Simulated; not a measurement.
**Smallest direct gap on the k points sampled of fluorite BaF2 at several levels of theory**

No measured value is used here.

```
level (code)                      value (eV)
-----------------------------  -------------
LDA+SOC                         ___
BLYP                           6.99
PBE+SOC                         ___
PBEsol+SOC                     6.76
RPBE                           7.22
r²SCAN+SOC                      ___
B3LYP (VWN-RPA form)           9.11
HSE06+SOC                      8.81
PBE0                           9.63
r²SCANh                        8.48
Hartree–Fock                    ___
G0W0@PBE              10.21 ± 0.003
```

### Question
Fill in the missing entries.

### Answer

- LDA+SOC, value (eV): 6.51
- PBE+SOC, value (eV): 6.88
- r²SCAN+SOC, value (eV): 7.46
- Hartree–Fock, value (eV): 17.82

At these levels the smallest gap is indirect and lower: LDA+SOC 6.44, BLYP 6.89, PBE+SOC 6.81, PBEsol+SOC 6.69, RPBE 7.13, r²SCAN+SOC 7.39, B3LYP (VWN-RPA form) 9.00, HSE06+SOC 8.73, PBE0 9.52, r²SCANh 8.37, Hartree–Fock 17.64, G0W0@PBE 10.09 eV. Computed values are for a static lattice. Levels without +SOC have no spin–orbit coupling; where heavier elements are present it shifts gaps, mostly down, and can invert bands.  A ± on a computed value is a rough bar: the spread of its extrapolation, a floor set from checks against published values, or a statistical error. Values are at the measured cell. Cutoffs and k meshes differ between the levels. The program's density-functional and Hartree–Fock values are scalar-relativistic unless marked +SOC, with PAW data made under PBE.
